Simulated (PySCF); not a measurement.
Numbering as in the mapped SMILES `[F:1][C@@H:2]1[CH:3]=[CH:4][O:5][CH2:6]1`. Hydrogens are named by the atom that carries them. Ha(C6) is cis to F1 on the ring; Hb(C6) is trans to F1 on the ring.

GIAO PBE0/pcSseg-1 shifts (PySCF, gas phase, non-relativistic, equivalent atoms averaged), each against references optimised in the same way as the molecule (CFCl3, TMS, H2O).

On the GFN2-xTB geometry: F1 -174.4, C4 161.2, C3 105.0, C2 99.5, C6 78.5, O5 144.3, H(C4) 6.68, H(C2) 6.24, H(C3) 5.47, Ha(C6) 4.61, Hb(C6) 4.54 ppm.

Question: What changes on the PBE0-D3(BJ)/def2-SVP geometry?

Answer: 
```
 atoms  δ (ppm)  change
    F1   -163.3   +11.1
    C4    161.8    +0.6
    C3    103.7    -1.3
    C2     93.8    -5.7
    C6     77.9    -0.6
    O5    145.8    +1.5
 H(C4)     6.65   -0.03
 H(C2)     5.51   -0.73
 H(C3)     5.43   -0.04
Ha(C6)     4.48   -0.13
Hb(C6)     4.02   -0.52
```

Unscaled 19F shifts against computed CFCl3 carry errors that often reach 10 to 50 ppm.

Bonds between heavy atoms that differ most (equivalent bonds averaged): C3–C4 1.328 → 1.340 Å, C6–C2 1.539 → 1.528 Å, C4–O5 1.351 → 1.344 Å, C2–C3 1.499 → 1.494 Å. Mean change of bonds to hydrogen: C–H +0.011 Å.

Run times: of two timed runs behind this (PBE0/pcSseg-1 NMR shielding; inputs of 11 atoms), the shorter took 10 s of wall time and the longer 11 s, on one thread of Arm Neoverse V1 (where recorded). Some hosts were shared with other jobs.
